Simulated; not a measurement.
# Volume per atom (Å³)

A. Na (bcc, Im-3m)
B. K (bcc, Im-3m)

Plane-wave PAW calculations with the program, its PAW set soft_1. Each column's cells are at rest at that level. No structure search was made; lower ones may exist.

```tsv
cell	PBE	r2SCAN (own geometry)
A	37.26	37.73
B	73.57	___
```

Fill in the missing entries.


- B, r2SCAN (own geometry): 76.49
